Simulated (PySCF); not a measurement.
Input for PySCF: U-HF/6-31G* on HF, a point of a bond scan (R = 0.925 Å).

```python
from pyscf import gto, scf, dft, mp
from pyscf.data.elements import chemcore

mol = gto.M(
    atom='''
    F    -0.00000000   -0.00000000   -0.09245145
    H     0.00000000    0.00000000    0.83206305
    ''',
    basis='6-31g*',
    cart=True,
    charge=0, spin=0, verbose=3, max_memory=1800)
mf = scf.UHF(mol)
mf.conv_tol = 1e-8
mf.max_cycle = 100
mf.init_guess_breaksym = True
mf.kernel()
if not mf.converged:
    mf = mf.newton().run(mf.mo_coeff, mf.mo_occ)
for _ in range(4):
    mo, _, stable, _ = mf.stability(return_status=True)
    if stable:
        break
    mf.kernel(mf.make_rdm1(mo, mf.mo_occ))
```

It printed:

```
converged SCF energy = -100.002688044747  <S^2> = 1.4317436e-12  2S+1 = 1
<class 'pyscf.scf.uhf.UHF'> wavefunction is stable in the internal stability analysis
```

The run converged.

Cost: very roughly 0.18 core-seconds.
